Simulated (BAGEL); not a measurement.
**[C2H5P2]− (SMILES C=C[P-]P) at HF/STO-3G (density fitting with qzvpp-jkfit)**

Aim: the vertical ionisation energy of [C2H5P2]− at HF/STO-3G (density fitting with qzvpp-jkfit), from 2 runs. 

The results are computed with BAGEL 1.2.2.

## Step 1: The molecule

[C2H5P2]− has 9 atoms, charge -1, and is taken as a singlet. SMILES: `C=C[P-]P`. Geometry: relaxed at GFN2-xTB. This is one conformer, not always the lowest.

Bond lengths: C1–C2 1.338 Å, C2–P3 1.770 Å, P3–P4 2.122 Å, C1–H5 1.083 Å, C1–H6 1.082 Å, C2–H7 1.089 Å, P4–H8 1.385 Å, P4–H9 1.406 Å. Angles: C1–C2–P3 129.2°, C2–P3–P4 98.7°, C1–C2–H7 119.0°, P3–C2–H7 111.7°, C2–C1–H5 122.2°, C2–C1–H6 120.8°, P3–P4–H8 93.8°, P3–P4–H9 103.5°, H5–C1–H6 117.0°, H8–P4–H9 90.0°.

## Step 2: The energy at HF/STO-3G (density fitting with qzvpp-jkfit)

File input.json:

```json
{ "bagel" : [

{
  "title" : "molecule",
  "basis" : "sto-3g",
  "df_basis" : "qzvpp-jkfit",
  "angstrom" : "true",
  "geometry" : [
    { "atom" : "C", "xyz" : [   -0.093960,    1.157880,   -0.959810 ] },
    { "atom" : "C", "xyz" : [    1.006580,    0.588150,   -0.456070 ] },
    { "atom" : "P", "xyz" : [    1.148590,   -0.743430,    0.701430 ] },
    { "atom" : "P", "xyz" : [   -0.856080,   -1.437690,    0.638570 ] },
    { "atom" : "H", "xyz" : [   -0.046830,    1.966840,   -1.677990 ] },
    { "atom" : "H", "xyz" : [   -1.078140,    0.800830,   -0.684790 ] },
    { "atom" : "H", "xyz" : [    1.981370,    0.990060,   -0.729640 ] },
    { "atom" : "H", "xyz" : [   -0.598060,   -2.536620,    1.441730 ] },
    { "atom" : "H", "xyz" : [   -1.463470,   -0.786020,    1.726560 ] }
  ]
},
{ "title" : "hf", "charge" : -1 },
{ "title" : "print", "file" : "orbitals.molden", "orbitals" : "true" }

]}
```

Started as:

```
BAGEL_NUM_THREADS=1 BAGEL input.json > input.out
```

What it wrote:

```text
* using 1 threads per process

  ===============================================================
  ===============================================================

  *** Geometry ***

  { "atom" : "C", "xyz" : [     -0.177559,      2.188076,     -1.813778 ] },
  { "atom" : "C", "xyz" : [      1.902161,      1.111442,     -0.861847 ] },
  { "atom" : "P", "xyz" : [      2.170521,     -1.404879,      1.325511 ] },
  { "atom" : "P", "xyz" : [     -1.617757,     -2.716840,      1.206722 ] },
  { "atom" : "H", "xyz" : [     -0.088496,      3.716789,     -3.170942 ] },
  { "atom" : "H", "xyz" : [     -2.037389,      1.513349,     -1.294066 ] },
  { "atom" : "H", "xyz" : [      3.744247,      1.870942,     -1.378820 ] },
  { "atom" : "H", "xyz" : [     -1.130170,     -4.793517,      2.724475 ] },
  { "atom" : "H", "xyz" : [     -2.765557,     -1.485363,      3.262726 ] },

  Number of auxiliary basis functions:      496

  Since a DF basis is specified, we compute 2- and 3-index integrals:
    o Being stored without compression. Storage requirement is 0.004 GB

  Number of basis functions:       33
  Number of electrons      :       47

    * METHOD: MOLECULE                             0.48

  *** RHF ***

  === Nuclear Repulsion ===
   195.8659993217

      * DIIS with orbital gradients will be used.

  === RHF iteration (sto-3g) ===
      0       -751.27120772          0.00869042           0.06
      1       -751.31270883          0.00194529           0.06
      2       -751.31524118          0.00076671           0.06
      3       -751.31562555          0.00025297           0.06
      4       -751.31570175          0.00008302           0.06
      5       -751.31571027          0.00001483           0.05
      6       -751.31571055          0.00000432           0.04
      7       -751.31571057          0.00000175           0.04
      8       -751.31571057          0.00000054           0.05
      9       -751.31571057          0.00000017           0.08
     10       -751.31571057          0.00000006           0.06
     11       -751.31571057          0.00000002           0.09
     12       -751.31571057          0.00000001           0.08
    * SCF iteration converged.

    * Permanent dipole moment:
           (    0.244154,     0.186706,    -0.063440) a.u.

    * METHOD: HF                                   1.01

    * METHOD: PRINT                                0.01

  ===============================================================
```

Run time: 2 s. Hardware: 1 thread of Intel Xeon at 2.50GHz (Skylake/Cascade Lake), shared host.

## Step 3: Doublet neutral C2H5P2

File calc.json:

```json
{ "bagel": [

{
  "title": "molecule",
  "basis": "sto-3g",
  "df_basis": "qzvpp-jkfit",
  "angstrom": true,
  "geometry": [
    { "atom": "C", "xyz": [      -0.093960,       1.157880,      -0.959810 ] },
    { "atom": "C", "xyz": [       1.006580,       0.588150,      -0.456070 ] },
    { "atom": "P", "xyz": [       1.148590,      -0.743430,       0.701430 ] },
    { "atom": "P", "xyz": [      -0.856080,      -1.437690,       0.638570 ] },
    { "atom": "H", "xyz": [      -0.046830,       1.966840,      -1.677990 ] },
    { "atom": "H", "xyz": [      -1.078140,       0.800830,      -0.684790 ] },
    { "atom": "H", "xyz": [       1.981370,       0.990060,      -0.729640 ] },
    { "atom": "H", "xyz": [      -0.598060,      -2.536620,       1.441730 ] },
    { "atom": "H", "xyz": [      -1.463470,      -0.786020,       1.726560 ] }
  ]
},

{ "title": "uhf", "nopen": 1 },

{ "title": "print", "file": "orbitals.molden", "orbitals": true }

]}
```

Started as:

```
BAGEL_NUM_THREADS=1 BAGEL calc.json > calc.out
```

What it wrote:

```text
* using 1 threads per process

  ===============================================================
  ===============================================================

  *** Geometry ***

  { "atom" : "C", "xyz" : [     -0.177559,      2.188076,     -1.813778 ] },
  { "atom" : "C", "xyz" : [      1.902161,      1.111442,     -0.861847 ] },
  { "atom" : "P", "xyz" : [      2.170521,     -1.404879,      1.325511 ] },
  { "atom" : "P", "xyz" : [     -1.617757,     -2.716840,      1.206722 ] },
  { "atom" : "H", "xyz" : [     -0.088496,      3.716789,     -3.170942 ] },
  { "atom" : "H", "xyz" : [     -2.037389,      1.513349,     -1.294066 ] },
  { "atom" : "H", "xyz" : [      3.744247,      1.870942,     -1.378820 ] },
  { "atom" : "H", "xyz" : [     -1.130170,     -4.793517,      2.724475 ] },
  { "atom" : "H", "xyz" : [     -2.765557,     -1.485363,      3.262726 ] },

  Number of auxiliary basis functions:      496

  Since a DF basis is specified, we compute 2- and 3-index integrals:
    o Being stored without compression. Storage requirement is 0.004 GB

  Number of basis functions:       33
  Number of electrons      :       47

    * METHOD: MOLECULE                             0.50

  *** Open-shell HF ***

  === Nuclear Repulsion ===
   195.8659993217

      * DIIS with orbital gradients will be used.

  === UHF iteration (sto-3g) ===
      0       -751.44813817          0.01058988           0.09
      1       -751.47683156          0.00327732           0.10
      2       -751.48357248          0.00115688           0.09
      3       -751.48700834          0.00045307           0.10
      4       -751.48866597          0.00030825           0.08
      5       -751.48932059          0.00031754           0.10
      6       -751.48985485          0.00031449           0.10
      7       -751.49378904          0.00016265           0.11
      8       -751.49504645          0.00010626           0.10
      9       -751.49497690          0.00005133           0.10
     10       -751.49505659          0.00001644           0.08
     11       -751.49506514          0.00000261           0.08
     12       -751.49506577          0.00000196           0.09
     13       -751.49506597          0.00000033           0.08
     14       -751.49506597          0.00000015           0.10
     15       -751.49506597          0.00000006           0.09
     16       -751.49506597          0.00000004           0.09
     17       -751.49506597          0.00000003           0.10
     18       -751.49506597          0.00000001           0.10
    * SCF iteration converged.

    * S^2 (UHF) is 1.0663

    * Permanent dipole moment:
           (   -0.053450,    -0.142667,    -0.149806) a.u.

    * METHOD: UHF                                  2.00

    * METHOD: PRINT                                0.00

  ===============================================================
```

Run time: 3.3 s. Hardware: 1 thread of Intel Xeon at 2.50GHz (Skylake/Cascade Lake), shared host.

## Step 4: Summary of results

Level: HF/STO-3G (density fitting with qzvpp-jkfit).

| quantity | value |
| --- | --- |
| singlet [C2H5P2]−: total energy | -751.31571 Eh |
| singlet [C2H5P2]−: HOMO energy | 3.39 eV |
| singlet [C2H5P2]−: LUMO energy | 15.68 eV |
| singlet [C2H5P2]−: HOMO–LUMO gap (to an unbound level, set by the basis) | 12.29 eV |
| doublet neutral C2H5P2: total energy | -751.49507 Eh |
| doublet neutral C2H5P2: dipole moment | 0.54 D |
| doublet neutral C2H5P2: ⟨S²⟩ | 1.066 |
| vertical detachment energy (to the doublet neutral) | -4.881 eV |

The species is unbound against losing an electron at this level, by 4.88 eV (−113 kcal/mol); missing correlation or diffuse functions can give that sign where the real anion is bound. In a minimal basis such a difference can be off by several eV, whatever the method. The HOMO (singlet [C2H5P2]−) lies at positive energy, 3.39 eV: the electron is unbound at this level or held by a compact basis; values depend on the basis. ⟨S²⟩ (doublet neutral C2H5P2) is 1.07 where a pure doublet has 0.75: the reference is spin-contaminated.
